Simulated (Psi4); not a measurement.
# AlH3 (SMILES [AlH3]): wB97X/def2-TZVPPD

Aim: the vertical electron affinity of AlH3 at wB97X/def2-TZVPPD, from 2 runs. 

Program for the calculation: Psi4 1.11.

1 further run of the same task is left out (set aside as unsound or not needed).

### Step 1. The structure to begin with

The species is AlH3 (4 atoms), meant as a singlet with charge 0. SMILES: `[AlH3]`. Geometry: relaxed at PBE0-D4/def2-TZVP.

Bond lengths: Al1–H2 1.586 Å, Al1–H3 1.586 Å, Al1–H4 1.586 Å. Angles: H2–Al1–H3 120.0°, H2–Al1–H4 120.0°, H3–Al1–H4 120.0°.

### Step 2. A single-point energy at wB97X/def2-TZVPPD

File alh3.in:

```
memory 2.2 GB

molecule {
  0 1
  Al     0.02588925    -0.02796795    -0.00963760
  H      1.19657458     1.26781726     2.42565245
  H     -2.53374479    -1.57225214     0.19861022
  H      1.41616076     0.21864131    -2.65298651
  units au
  symmetry c1
}

set {
  basis def2-TZVPPD
  reference rks
  puream true
  e_convergence 1e-09
  d_convergence 1e-08
  scf_type pk
  dft_radial_points 99
  dft_spherical_points 590
}

energy_value, wavefunction = energy("wb97x", return_wfn=True)
```

The run is started by

```
$ psi4 alh3.in alh3.out -n 1
```

alh3.out:

```text
[...]
  Running in c1 symmetry.
[...]
  Nuclear repulsion =   13.592190812029287
[...]
  Multiplicity = 1
[...]
  Nalpha       = 8
  Nbeta        = 8
[...]
    Number of basis functions: 99
[...]
   @RKS iter   1:  -244.18829901465321   -5.88264e-01   1.88821e-03 DIIS/ADIIS
[...]
   @RKS iter   8:  -244.19677259675066   -2.45564e-11   3.30455e-09 DIIS
[...]
    Orbital Energies [Eh]
    ---------------------
    Doubly Occupied:
       1A    -56.041340     2A     -4.241078     3A     -2.796658
       4A     -2.786927     5A     -2.786927     6A     -0.535813
       7A     -0.406145     8A     -0.406133
[...]
  @RKS Final Energy:  -244.19677259675066
   => Energetics <=
    Nuclear Repulsion Energy =             13.5921908120292869
    One-Electron Energy =                -365.7259383099308820
    Two-Electron Energy =                 122.5180156306133199
    DFT Exchange-Correlation Energy =     -14.5810407294623747
    Empirical Dispersion Energy =           0.0000000000000000
    VV10 Nonlocal Energy =                  0.0000000000000000
    Total Energy =                       -244.1967725967506624
[...]
 Multipole Moments:
 ------------------------------------------------------------------------------------
     Multipole            Electronic (a.u.)      Nuclear  (a.u.)        Total (a.u.)
 ------------------------------------------------------------------------------------
 L = 1.  Multiply by 2.5417464519 to convert [e a0] to [Debye]
 Dipole X            :         -0.0010521            0.0006119           -0.0004402
 Dipole Y            :          0.0014888           -0.0008742            0.0006147
 Dipole Z            :         -0.0001311            0.0000874           -0.0000437
 Magnitude           :                                                    0.0007573
[...]
```

Run time: 14 s. Hardware: 1 thread of AMD EPYC 7R43 (Zen 3), shared host; peak memory 1.1 GiB.

### Step 3. The doublet anion: energy and forces at U-wB97X/def2-TZVPPD

File job.inp:

```
memory 2200 mb

molecule {
  -1 2
  Al
  H 1 r2
  H 1 r3 2 a3
  H 1 r4 3 a4 2 d4

  r2 = 1.585784
  r3 = 1.585759
  a3 = 120.00306
  r4 = 1.585852
  a4 = 119.9976
  d4 = 179.94931
  symmetry c1
  no_reorient
  no_com
}

set globals {
  reference            uks
  puream               true
  e_convergence        1e-09
  d_convergence        1e-08
  scf_type             pk
  dft_radial_points    99
  dft_spherical_points 590
  maxiter              100
}

e, wfn = gradient('wb97x/def2-TZVPPD', return_wfn=True)
oeprop(wfn, 'QUADRUPOLE', 'MAYER_INDICES', 'WIBERG_LOWDIN_INDICES')
```

The run is started by

```
$ psi4 job.inp job.out -n 1
```

job.out, cut to the lines that bear on the results:

```text
[...]
  Running in c1 symmetry.
[...]
  Nuclear repulsion =   13.592190520681132
[...]
  Multiplicity = 2
[...]
  Nalpha       = 9
  Nbeta        = 8
[...]
    Number of basis functions: 99
[...]
   @UKS iter   1:  -244.15385325614881   -5.53818e-01   2.62804e-03 DIIS/ADIIS
[...]
   @UKS iter  10:  -244.19213066398530   -2.25100e-11   8.31814e-09 DIIS
[...]
   @S^2 Observed:                7.534246426E-01
[...]
  @UKS Final Energy:  -244.19213066398530
   => Energetics <=
    Nuclear Repulsion Energy =             13.5921905206811324
    One-Electron Energy =                -369.5275688089872119
    Two-Electron Energy =                 126.3684900009389764
    DFT Exchange-Correlation Energy =     -14.6252423766181998
    Empirical Dispersion Energy =           0.0000000000000000
    VV10 Nonlocal Energy =                  0.0000000000000000
    Total Energy =                       -244.1921306639852958
[...]
  -Total Gradient:
     Atom            X                  Y                   Z
    ------   -----------------  -----------------  -----------------
       1       -0.000054336907     0.000019770862     0.000005823597
       2        0.000016433726    -0.000000706087    -0.006720704688
       3        0.000016431845    -0.005826106851     0.003362076707
       4        0.000021566941     0.005806492251     0.003352022744
[...]
 Multipole Moments:
 ------------------------------------------------------------------------------------
     Multipole            Electronic (a.u.)      Nuclear  (a.u.)        Total (a.u.)
 ------------------------------------------------------------------------------------
 L = 1.  Multiply by 2.5417464519 to convert [e a0] to [Debye]
 Dipole X            :         -0.0003535           -0.0010622           -0.0014157
 Dipole Y            :          0.0002283           -0.0001152            0.0001132
 Dipole Z            :          0.0001247           -0.0000687            0.0000560
 Magnitude           :                                                    0.0014213
 L = 2.  Multiply by 1.3450342976 to convert [e a0^2] to [Debye ang]
 Quadrupole XX       :        -18.9888110            0.0000050          -18.9888060
 Quadrupole XY       :         -0.0059503            0.0059593            0.0000090
[...]
```

It took 33 s on 1 thread of AMD EPYC 7R43 (Zen 3), shared host; peak memory 1.1 GiB.

### Step 4. Results

Level: wB97X/def2-TZVPPD.

| quantity | value |
| --- | --- |
| singlet AlH3: total energy | -244.19677 Eh |
| singlet AlH3: dipole moment | 0.00 D |
| singlet AlH3: HOMO energy | -11.05 eV |
| singlet AlH3: LUMO energy | 0.17 eV |
| singlet AlH3: HOMO–LUMO gap | 11.22 eV |
| doublet anion: total energy | -244.19213 Eh |
| doublet anion: HOMO energy (highest over α and β) | 0.02 eV |
| doublet anion: LUMO energy (lowest over α and β) | 4.93 eV |
| doublet anion: ⟨S²⟩ | 0.753 |
| doublet anion: largest force on an atom | 0.346 eV/Å |
| vertical electron affinity (to the doublet anion) | -0.126 eV |

**Reading.** The anion lies 0.13 eV (12.2 kJ/mol) above the neutral: the electron isn't bound at this level, and such a value depends on the basis. The HOMO (doublet anion) lies at positive energy, 0.02 eV; only total energies tell whether the electron is bound.
